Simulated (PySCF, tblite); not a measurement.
# C₂H₂S: tautomers, NMR shifts, electronic excitations, part 2 of 2

tblite 0.8.0 and PySCF 2.14.0. Atoms count from 0. Earlier steps stand in the parts before.

### 17 Single point (C2H2S, C#CS): wB97X-D3(BJ)/def2-TZVP in acetonitrile

Geometry: PBE0-D3(BJ)/def2-SVP.

What the job is given:

```
{"job": {"kind": "sp", "xc": "wB97X", "basis": "def2-TZVP", "d3": "d3bj", "grid": 2, "solvent": "acetonitrile"}, "charge": 0, "multiplicity": 1}
C     -1.215810    -0.048169    -0.288140
C     -0.026448    -0.188658    -0.088383
S      1.620649    -0.493061     0.131016
H     -2.267510     0.085411    -0.461086
H      1.905997     0.648998     0.799105
```

The log of the run:

```text
final grid: 44912 points
cycle   1  E = -475.6145299686  dE = -6.549e-04  |g| = 1.407e-02  |ddm| = 1.456e-01
cycle   2  E = -475.6145944276  dE = -6.446e-05  |g| = 9.035e-03  |ddm| = 5.259e-02
cycle   3  E = -475.6146147463  dE = -2.032e-05  |g| = 3.329e-03  |ddm| = 1.119e-02
cycle   4  E = -475.6146187022  dE = -3.956e-06  |g| = 1.455e-03  |ddm| = 8.168e-03
cycle   5  E = -475.6146195004  dE = -7.982e-07  |g| = 2.579e-04  |ddm| = 3.989e-03
cycle   6  E = -475.6146195304  dE = -3.004e-08  |g| = 7.923e-05  |ddm| = 6.078e-04
cycle   7  E = -475.6146195368  dE = -6.390e-09  |g| = 2.809e-05  |ddm| = 2.928e-04
converged SCF energy = -475.6146195368
```

It took 1.5 s on 1 thread of Arm Neoverse V1, shared host.

### 18 Tautomers: wB97X-D3(BJ)/def2-TZVP

This step combines the energies above: geometries from PBE0-D3(BJ)/def2-SVP, zero-point and thermal terms from PBE0-D3(BJ)/def2-SVP.

What the job is given:

```
{"job": {"kind": "ta", "tautomers": ["C#CS"], "geom": {"xc": "PBE0", "basis": "def2-SVP", "d3": "d3bj", "grid": 1}, "hess": 1, "level": {"xc": "wB97X", "basis": "def2-TZVP", "d3": "d3bj", "solvents": ["cyclohexane", "ethanol", "acetonitrile"]}}, "charge": 0, "multiplicity": 1}
C     -0.610180     0.016301     0.024037
C      0.699347    -0.015553    -0.040281
S      2.256176    -0.053562    -0.116570
H     -1.138922     0.970387     0.103151
H     -1.189625    -0.910914    -0.001218
```

Output (the driver's rows laid out field by field):

```text
tautomers, wB97X-D3(BJ)/def2-TZVP // PBE0-D3(BJ)/def2-SVP

row 1
  formula                 C2H2S
  charge                  0
  multiplicity            1
  smiles                  C=C=S
  kept                    yes
  pieces                  1
  point_group             C2v
  electronic              0.0
  enthalpy                0.0
  free_energy             0.0
  solution                cyclohexane 0.0, ethanol 0.0, acetonitrile 0.0
  share_gas               1.0
  share_solution          cyclohexane 1.0, ethanol 1.0, acetonitrile 1.0

row 2
  formula                 C2H2S
  charge                  0
  multiplicity            1
  smiles                  C#CS
  kept                    yes
  pieces                  1
  point_group             Cs
  electronic              68.17
  enthalpy                63.85
  free_energy             60.98
  solution                cyclohexane 57.95, ethanol 53.34, acetonitrile 53.18
  share_gas               2.074e-11
  share_solution          cyclohexane 7.04e-11, ethanol 4.521e-10, acetonitrile 4.822e-10
```

Energies above the first form (kJ/mol, gas phase, 298 K for the thermal columns):

| no. | tautomer | electronic | enthalpy | free energy |
| --- | --- | --- | --- | --- |
| form 0 | C=C=S | 0.0 | 0.0 | 0.0 |
| form 1 | C#CS | 68.2 | 63.9 | 61.0 |

Free energies in a continuum (kJ/mol, same sign): acetonitrile: form 0 0.0, form 1 53.2; cyclohexane: form 0 0.0, form 1 58.0; ethanol: form 0 0.0, form 1 53.3.

Shares at 298 K in the gas phase: 0: 100 %, 1: 0 %.

### 19 NMR shifts: GIAO PBE0/pcSseg-1

What the job is given:

```
{"job": {"kind": "nmr", "xc": "PBE0", "basis": "pcSseg-1", "pop": false}, "charge": 0, "multiplicity": 1}
C     -0.610180     0.016301     0.024037
C      0.699347    -0.015553    -0.040281
S      2.256176    -0.053562    -0.116570
H     -1.138922     0.970387     0.103151
H     -1.189625    -0.910914    -0.001218
```

With the program's defaults for keys left out, this is: GIAO PBE0/pcSseg-1 NMR shielding, non-relativistic, gas phase.

The log of the run:

```text
coarse grid: 5040 points
cycle   1  E = -475.2529256789  dE =  3.335e-01  |g| = 2.474e-01  |ddm| = 2.290e+00
cycle   2  E = -475.2413931897  dE =  1.153e-02  |g| = 3.389e-01  |ddm| = 4.303e-01
cycle   3  E = -475.2681062282  dE = -2.671e-02  |g| = 5.839e-02  |ddm| = 2.472e-01
cycle   4  E = -475.2690672910  dE = -9.611e-04  |g| = 1.499e-02  |ddm| = 6.803e-02
cycle   5  E = -475.2690854428  dE = -1.815e-05  |g| = 1.127e-02  |ddm| = 2.126e-02
cycle   6  E = -475.2691281564  dE = -4.271e-05  |g| = 1.332e-03  |ddm| = 1.274e-02
cycle   7  E = -475.2691284959  dE = -3.395e-07  |g| = 1.911e-04  |ddm| = 1.214e-03
final grid: 44912 points
cycle   8  E = -475.2893580565  dE =  1.398e-06  |g| = 7.706e-03  |ddm| = 1.599e-02
cycle   9  E = -475.2893002902  dE =  5.777e-05  |g| = 1.580e-02  |ddm| = 2.020e-02
cycle  10  E = -475.2893740311  dE = -7.374e-05  |g| = 6.810e-04  |ddm| = 1.503e-02
cycle  11  E = -475.2893741864  dE = -1.553e-07  |g| = 1.551e-04  |ddm| = 8.529e-04
cycle  12  E = -475.2893741915  dE = -5.139e-09  |g| = 6.428e-05  |ddm| = 1.733e-04
cycle  13  E = -475.2893741928  dE = -1.247e-09  |g| = 1.051e-05  |ddm| = 7.105e-05
cycle  14  E = -475.2893741928  dE = -2.842e-11  |g| = 1.832e-06  |ddm| = 9.930e-06
converged SCF energy = -475.2893741928

GIAO shielding tensors (ppm)
atom      isotropic    diamagn.    paramagn.     s11        s22        s33       span
  0 C      131.858     258.592    -126.734     30.003    153.623    211.948    181.944
  1 C      -81.844     267.500    -349.344   -196.505    -75.847     26.822    223.327
  2 S      166.340    1056.828    -890.488   -127.545     49.057    577.508    705.053
  3 H       26.811      28.911      -2.100     24.928     25.195     30.309      5.381
  4 H       26.810      28.915      -2.104     24.928     25.197     30.306      5.378
```

Run time: 1.6 s. Hardware: 1 thread of Arm Neoverse V1, shared host.

Shifts follow as δ = σ(reference) − σ, with reference shieldings (ppm) from runs at the same level and on the same kind of geometry: $^{1}$H TMS 31.27, $^{13}$C TMS 184.4, $^{33}$S CS2 496. The references are single molecules in the gas phase. Atoms listed in one row are averaged.

| atoms | environment | σ (ppm) | δ (ppm) | δ scaled to CDCl3 |
| --- | --- | --- | --- | --- |
| C1 | cumulene carbon | -81.8 | 266.3 | 254.5 |
| C0 | terminal =CH2 carbon | 131.9 | 52.5 | 50.5 |
| H3, H4 | hydrogen on a terminal =CH2 carbon | 26.81 | 4.46 | 4.44 |
| S2 | thione sulfur | 166 | 329 | – |

The scaled column applies a straight-line fit of computed shieldings to shifts measured in CDCl3, with any fitted terms for Cl, Br or S neighbours (root-mean-square error 0.21 ppm for H, 2.0 ppm for C).

### 20 NMR shifts (C2H2S, C#CS): GIAO PBE0/pcSseg-1

What the job is given:

```
{"job": {"kind": "nmr", "xc": "PBE0", "basis": "pcSseg-1", "pop": false}, "charge": 0, "multiplicity": 1}
C     -1.215810    -0.048169    -0.288140
C     -0.026448    -0.188658    -0.088383
S      1.620649    -0.493061     0.131016
H     -2.267510     0.085411    -0.461086
H      1.905997     0.648998     0.799105
```

Method: GIAO PBE0/pcSseg-1 NMR shielding, non-relativistic, gas phase.

The log of the run:

```text
coarse grid: 5040 points
cycle   1  E = -475.2108981925  dE =  3.417e-01  |g| = 3.030e-01  |ddm| = 2.290e+00
cycle   2  E = -475.2052146959  dE =  5.683e-03  |g| = 3.273e-01  |ddm| = 7.114e-01
cycle   3  E = -475.2319333939  dE = -2.672e-02  |g| = 1.202e-01  |ddm| = 3.901e-01
cycle   4  E = -475.2355585663  dE = -3.625e-03  |g| = 3.340e-02  |ddm| = 1.025e-01
cycle   5  E = -475.2358258331  dE = -2.673e-04  |g| = 7.132e-03  |ddm| = 3.312e-02
cycle   6  E = -475.2358395874  dE = -1.375e-05  |g| = 1.318e-03  |ddm| = 1.101e-02
cycle   7  E = -475.2358399135  dE = -3.261e-07  |g| = 2.492e-04  |ddm| = 1.544e-03
final grid: 44912 points
cycle   8  E = -475.2578047028  dE = -9.624e-06  |g| = 4.516e-03  |ddm| = 2.065e-02
cycle   9  E = -475.2578022269  dE =  2.476e-06  |g| = 5.295e-03  |ddm| = 1.039e-02
cycle  10  E = -475.2578097665  dE = -7.540e-06  |g| = 5.058e-04  |ddm| = 6.046e-03
cycle  11  E = -475.2578098147  dE = -4.814e-08  |g| = 3.100e-04  |ddm| = 5.691e-04
cycle  12  E = -475.2578098377  dE = -2.302e-08  |g| = 3.938e-05  |ddm| = 2.369e-04
cycle  13  E = -475.2578098381  dE = -4.238e-10  |g| = 7.047e-06  |ddm| = 5.039e-05
converged SCF energy = -475.2578098381

GIAO shielding tensors (ppm)
atom      isotropic    diamagn.    paramagn.     s11        s22        s33       span
  0 C       97.354     256.739    -159.385      8.453     37.709    245.899    237.447
  1 C      114.144     268.891    -154.747      8.873     39.751    293.808    284.935
  2 S      611.749    1053.595    -441.846    447.907    534.762    852.577    404.670
  3 H       28.880      31.842      -2.962     23.945     24.208     38.486     14.541
  4 H       28.090      26.985       1.105     20.060     26.536     37.672     17.611
```

Run time: 1.5 s. Hardware: 1 thread of Arm Neoverse V1, shared host.

The references, computed at this level on geometries of the same kind, shield at (ppm): $^{1}$H TMS 31.27, $^{13}$C TMS 184.4, $^{33}$S CS2 496. Their shielding less the atom's gives the shift. The references are single molecules in the gas phase.

| atoms | environment | σ (ppm) | δ (ppm) | δ scaled to CDCl3 |
| --- | --- | --- | --- | --- |
| C0 | terminal alkyne carbon | 97.4 | 87.1 | 84.0 |
| C1 | alkyne carbon | 114.1 | 70.3 | 64.2 |
| H4 | hydrogen on a thiol sulfur | 28.09 | 3.18 | – |
| H3 | hydrogen on a terminal alkyne carbon | 28.88 | 2.39 | 2.48 |
| S2 | thiol sulfur | 612 | -116 | – |

The scaled column applies a straight-line fit of computed shieldings to shifts measured in CDCl3, with any fitted terms for Cl, Br or S neighbours (root-mean-square error 0.21 ppm for H, 2.0 ppm for C).

### 21 Electronic excitations: TDDFT CAM-B3LYP/def2-SVPD

What the job is given:

```
{"job": {"kind": "uv", "xc": "CAM-B3LYP", "basis": "def2-SVPD", "nstates": 6, "ntriplets": 0}, "charge": 0, "multiplicity": 1}
C     -0.610180     0.016301     0.024037
C      0.699347    -0.015553    -0.040281
S      2.256176    -0.053562    -0.116570
H     -1.138922     0.970387     0.103151
H     -1.189625    -0.910914    -0.001218
```

Level: TDDFT CAM-B3LYP/def2-SVPD, vertical, gas phase, core orbitals frozen in the response.

The log of the run:

```text
coarse grid: 5040 points
cycle   1  E = -475.2633574024  dE =  3.354e-01  |g| = 2.705e-01  |ddm| = 3.196e+00
cycle   2  E = -475.2531972575  dE =  1.016e-02  |g| = 3.669e-01  |ddm| = 7.218e-01
cycle   3  E = -475.2860062754  dE = -3.281e-02  |g| = 3.697e-02  |ddm| = 4.399e-01
cycle   4  E = -475.2863481020  dE = -3.418e-04  |g| = 2.051e-02  |ddm| = 7.199e-02
cycle   5  E = -475.2864804067  dE = -1.323e-04  |g| = 8.323e-03  |ddm| = 3.645e-02
cycle   6  E = -475.2865053174  dE = -2.491e-05  |g| = 1.797e-03  |ddm| = 1.234e-02
cycle   7  E = -475.2865081377  dE = -2.820e-06  |g| = 5.900e-04  |ddm| = 5.594e-03
final grid: 44912 points
cycle   8  E = -475.3385041978  dE = -7.635e-06  |g| = 1.819e-03  |ddm| = 3.742e-02
cycle   9  E = -475.3385034535  dE =  7.444e-07  |g| = 2.454e-03  |ddm| = 5.499e-03
cycle  10  E = -475.3385051816  dE = -1.728e-06  |g| = 2.241e-04  |ddm| = 3.000e-03
cycle  11  E = -475.3385051987  dE = -1.711e-08  |g| = 8.918e-05  |ddm| = 4.128e-04
cycle  12  E = -475.3385052013  dE = -2.516e-09  |g| = 3.948e-05  |ddm| = 1.500e-04
cycle  13  E = -475.3385052019  dE = -6.572e-10  |g| = 1.208e-05  |ddm| = 7.435e-05
converged SCF energy = -475.3385052019

Static polarisability (au): isotropic 47.659, principal 32.735 33.198 77.044

Singlet excitations
state   eV       nm        f      main configurations
  1   2.4934    497.2   0.00000   H->L 0.99
  2   5.5106    225.0   0.01901   H->L+1 0.55, H-1->L 0.42
  3   5.9561    208.2   0.00139   H->L+2 0.97
  4   6.0519    204.9   0.00000   H-2->L 0.98
  5   6.8821    180.2   0.01438   H->L+3 0.93
  6   6.9097    179.4   0.72094   H-1->L 0.39, H->L+1 0.38, H->L+6 0.18
```

Wall time 2.4 s (1 thread of Arm Neoverse V1, shared host).

The orbitals next to the gap, with their largest atomic shares:

| orbital | eV | atoms |
| --- | --- | --- |
| HOMO−3 | -13.76 | S2 62 %, C1 22 %, C0 11 % |
| HOMO−2 | -11.85 | C1 42 %, S2 34 %, C0 21 % |
| HOMO−1 | -10.45 | S2 54 %, C1 32 %, C0 9 % |
| HOMO | -7.89 | S2 45 %, C0 27 %, C1 22 % |
| LUMO | -1.11 | S2 42 %, C1 39 %, C0 11 % |
| LUMO+1 | 1.01 | S2 33 %, C1 29 %, C0 25 % |
| LUMO+2 | 1.15 | S2 44 %, C0 27 %, C1 12 % |

With each of the 6 states as a Gaussian band of 0.4 eV half-width at 1/e, the curve within the window shown has maxima at 225 nm (ε 790), 179 nm (ε 30,000) L/(mol cm). Beyond the last state computed it falls off for lack of states. The curve at chosen wavelengths:

(nm, ε (L/mol/cm)): (172, 16930), (191, 10066), (211, 425), (230, 712), (249, 133), (268, 6), (288, 0), (307, 0), (326, 0), (346, 0), (365, 0), (384, 0), (403, 0), (423, 0), (442, 0), (461, 0), (480, 0), (500, 0), (519, 0), (538, 0), (558, 0), (577, 0), (596, 0), (615, 0), (635, 0), (654, 0)

Ground-state properties from the same run:

| property | computed |
| --- | --- |
| dipole moment (D) | 1.18 |
| polarisability (Å³) | 7.06 |
| HOMO–LUMO gap (eV) | 6.78 |
| −ε(HOMO) (eV) | 7.89 |

### 22 Electronic excitations (C₂H₂S, C#CS): TDDFT CAM-B3LYP/def2-SVPD

What the job is given:

```
{"job": {"kind": "uv", "xc": "CAM-B3LYP", "basis": "def2-SVPD", "nstates": 6, "ntriplets": 0}, "charge": 0, "multiplicity": 1}
C     -1.215810    -0.048169    -0.288140
C     -0.026448    -0.188658    -0.088383
S      1.620649    -0.493061     0.131016
H     -2.267510     0.085411    -0.461086
H      1.905997     0.648998     0.799105
```

Method: TDDFT CAM-B3LYP/def2-SVPD, vertical, gas phase, core orbitals frozen in the response.

The log of the run:

```text
coarse grid: 5040 points
cycle   1  E = -475.2343651338  dE =  3.221e-01  |g| = 2.614e-01  |ddm| = 4.402e+00
cycle   2  E = -475.2429636438  dE = -8.599e-03  |g| = 2.213e-01  |ddm| = 1.004e+00
cycle   3  E = -475.2543565509  dE = -1.139e-02  |g| = 8.324e-02  |ddm| = 5.077e-01
cycle   4  E = -475.2560346668  dE = -1.678e-03  |g| = 2.323e-02  |ddm| = 1.141e-01
cycle   5  E = -475.2561751396  dE = -1.405e-04  |g| = 4.980e-03  |ddm| = 5.638e-02
cycle   6  E = -475.2561840293  dE = -8.890e-06  |g| = 1.208e-03  |ddm| = 1.581e-02
final grid: 44912 points
cycle   7  E = -475.3097013491  dE = -7.394e-06  |g| = 1.515e-03  |ddm| = 3.895e-02
cycle   8  E = -475.3097014318  dE = -8.264e-08  |g| = 1.498e-03  |ddm| = 5.316e-03
cycle   9  E = -475.3097020144  dE = -5.827e-07  |g| = 2.914e-04  |ddm| = 2.279e-03
cycle  10  E = -475.3097020346  dE = -2.013e-08  |g| = 1.116e-04  |ddm| = 6.551e-04
cycle  11  E = -475.3097020395  dE = -4.963e-09  |g| = 2.201e-05  |ddm| = 1.884e-04
cycle  12  E = -475.3097020399  dE = -3.982e-10  |g| = 8.148e-06  |ddm| = 5.296e-05
converged SCF energy = -475.3097020399

Static polarisability (au): isotropic 43.890, principal 32.689 33.662 65.318

Singlet excitations
state   eV       nm        f      main configurations
  1   4.9329    251.3   0.00010   H->L 0.68, H->L+1 0.24
  2   5.9849    207.2   0.00704   H->L+1 0.43, H->L 0.28, H->L+2 0.16
  3   6.1891    200.3   0.01102   H->L+3 0.45, H-1->L 0.25, H-1->L+1 0.13
  4   6.2930    197.0   0.00174   H->L+2 0.36, H->L+1 0.25, H->L+4 0.17
  5   6.9745    177.8   0.00003   H-1->L+3 0.78, H-1->L+6 0.17
  6   7.3180    169.4   0.01976   H->L+2 0.38, H->L+4 0.37, H-2->L 0.09
```

Wall time 2.3 s (1 thread of Arm Neoverse V1, shared host).

Frontier orbitals and where they lie:

| orbital | eV | atoms |
| --- | --- | --- |
| HOMO−3 | -12.82 | S2 65 %, C1 20 %, H4 9 % |
| HOMO−2 | -11.34 | S2 38 %, C1 35 %, C0 21 % |
| HOMO−1 | -9.64 | C1 41 %, C0 38 %, S2 13 % |
| HOMO | -8.28 | S2 44 %, C0 26 %, C1 24 % |
| LUMO | 0.58 | S2 48 %, H4 24 %, C1 13 % |
| LUMO+1 | 1.14 | S2 58 %, C1 18 %, C0 16 % |
| LUMO+2 | 1.54 | S2 59 %, C0 20 %, C1 9 % |

With each of the 6 states as a Gaussian band of 0.4 eV half-width at 1/e, the curve within the window shown has maxima at 203 nm (ε 750), 170 nm (ε 800) L/(mol cm). Beyond the last state computed it falls off for lack of states. The curve at chosen wavelengths:

```tsv
nm	ε (L/mol/cm)
163	456
168	774
173	709
178	399
183	205
188	251
193	458
197	636
202	745
207	680
212	500
217	306
222	159
227	73
232	30
237	13
242	7
247	5
252	4
256	4
261	3
266	3
271	2
276	1
281	1
286	0
```

Further results of this job:

| property | computed |
| --- | --- |
| dipole moment (D) | 0.85 |
| polarisability (Å³) | 6.50 |
| HOMO–LUMO gap (eV) | 8.86 |
| −ε(HOMO) (eV) | 8.28 |

### 23 Spectra of the species

What the job is given:

```
{"job": {"kind": "ta", "tautomers": ["C#CS"], "geom": {"xc": "PBE0", "basis": "def2-SVP", "d3": "d3bj", "grid": 1}, "hess": 1, "level": {"xc": "wB97X", "basis": "def2-TZVP", "d3": "d3bj", "solvents": ["cyclohexane", "ethanol", "acetonitrile"]}, "spectra": true}, "charge": 0, "multiplicity": 1}
C     -0.610180     0.016301     0.024037
C      0.699347    -0.015553    -0.040281
S      2.256176    -0.053562    -0.116570
H     -1.138922     0.970387     0.103151
H     -1.189625    -0.910914    -0.001218
```

The log of the run:

```text
nmr C=C=S +0: GIAO PBE0/pcSseg-1 NMR shielding, non-relativistic, gas phase
nmr C#CS +0: GIAO PBE0/pcSseg-1 NMR shielding, non-relativistic, gas phase
uv C=C=S +0: TDDFT CAM-B3LYP/def2-SVPD, vertical, gas phase, core orbitals frozen in the response
uv C#CS +0: TDDFT CAM-B3LYP/def2-SVPD, vertical, gas phase, core orbitals frozen in the response
```

Wall time 7.9 s (1 thread of Arm Neoverse V1, shared host).

This step only lists the spectra that were run on the species above.

### 24 Results

This closing draws on all 2 parts.

| quantity | value |
| --- | --- |
| strongest single infrared mode (GFN2-xTB) | 1908 cm⁻¹, 443 km/mol |
| zero-point energy (GFN2-xTB) | 17.9 kcal/mol |
| point group | C2v |
| rotational constants (main isotopes) | 282.29, 5.65, 5.54 GHz |
| ΔH above the first form, form 0 (wB97X-D3(BJ)/def2-TZVP) | 0.0 kJ/mol |
| ΔH above the first form, form 1 (wB97X-D3(BJ)/def2-TZVP) | 63.9 kJ/mol |
| $^{13}$C shifts against TMS (PBE0/pcSseg-1) | 266.3, 52.5 ppm |
| $^{1}$H shifts against TMS (PBE0/pcSseg-1, means over atoms taken as alike) | 4.46 ppm |
| $^{33}$S shifts against CS2 (PBE0/pcSseg-1) | 329 ppm |
| lowest singlet (CAM-B3LYP/def2-SVPD) | 2.49 eV (497 nm), f = 0.000 |
| brightest single state of those computed | state 6, 6.91 eV, f = 0.721 |

What this shows: All 9 modes are real, so the xTB geometry is a minimum. The strongest single mode, at 1908 cm⁻¹, moves mainly C1. GFN2-xTB is a fitted tight-binding method: band positions and strengths are rough. Its intensities can rank the bands wrongly. Over 2 steps the energy fell by 0.025 eV; of the close pairs, C0–C1 changed most, 1.293 to 1.311 Å (PBE0/def2-SVP). At wB97X-D3(BJ)/def2-TZVP the ΔH above the first form runs from 0.0 kJ/mol (form 0) to 63.9 kJ/mol (form 1). At PBE0/pcSseg-1: The widest tensor belongs to S2: span 705 ppm, with a paramagnetic part of -890 ppm. The lowest singlet, at 2.49 eV, is HOMO→LUMO 0.99 and is dark; of the 6 states computed, the strongest absorption comes from state 6 at 6.91 eV (the last computed, so partners may be missing).
